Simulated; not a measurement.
**Pulling the pair apart**

The pair of N$_{2}$ (SMILES N#N, atoms 1–2) and CH$_{3}$NO (SMILES NC=O, atoms 3–8), both closed shells, in one local arrangement (a lower one may exist), relaxed at PBE0-D4/def2-TZVP:

```
8
angstrom
N -0.4334 -0.2493 -2.4830
N -0.0461 0.3127 -3.3314
N -0.3590 -0.5378 0.8767
C 0.4964 0.4914 1.0519
O 0.9568 1.1677 0.1641
H -0.6511 -0.7830 -0.0550
H -0.7052 -1.0623 1.6586
H 0.7415 0.6608 2.1182
```

CH$_{3}$NO is shifted rigidly along the line between the mean atom positions of the two fragments (negative: closer). Counterpoise interaction energies in kcal/mol. Computed with an electronic-structure code (basis: def2-TZVPPD); correlated methods freeze the cores.

```json
{"shift (Å)": "-0.34", "PBE0-D4": "-0.89", "HF": "1.58", "PBE-D4": "-1.06"}
{"shift (Å)": "-0.17", "PBE0-D4": "-1.44", "HF": "0.45", "PBE-D4": "-1.60"}
{"shift (Å)": "0.00", "PBE0-D4": "-1.58", "HF": "-0.12", "PBE-D4": "-1.73"}
{"shift (Å)": "0.17", "PBE0-D4": "-1.52", "HF": "-0.38", "PBE-D4": "-1.65"}
{"shift (Å)": "0.40", "PBE0-D4": "-1.31", "HF": "-0.48", "PBE-D4": "-1.42"}
{"shift (Å)": "0.84", "PBE0-D4": "-0.86", "HF": "-0.41", "PBE-D4": "-0.93"}
{"shift (Å)": "1.69", "PBE0-D4": "-0.33", "HF": "-0.20", "PBE-D4": "-0.35"}
{"shift (Å)": "3.37", "PBE0-D4": "-0.05", "HF": "-0.06", "PBE-D4": "-0.04"}
```

At the largest shift the D4 term itself is slightly repulsive (PBE0-D4 +0.7 meV, PBE-D4 +1.1 meV): a quirk of that model, not of the functional.

What does CCSD(T) give at these shifts? (Judge from chemistry; the value comes from the calculation.)

Computed: -0.60, -1.22, -1.41, -1.38, -1.20, -0.80, -0.34, -0.08 kcal/mol. For zero shift, CCSD(T) at an estimated basis limit (MP2 extrapolated from triple and quadruple zeta, plus CCSD(T) − MP2 in triple zeta) gives -1.54 kcal/mol. These are counterpoise interaction energies, counted from the two frozen fragments.

No T1 diagnostic of these runs exceeds 0.016.

For scale, one of the runs: CCSD(T)/def2-TZVPPD, 239 basis functions, launched by `dft run in.yaml --threads 4 --pin off --events-out ev --progress --plain --max-ram 9574MiB`. The run took 34 s on 4 CPU threads of an Intel Xeon 6975P-C (shared host), with 5.2 GiB of host memory at its peak.
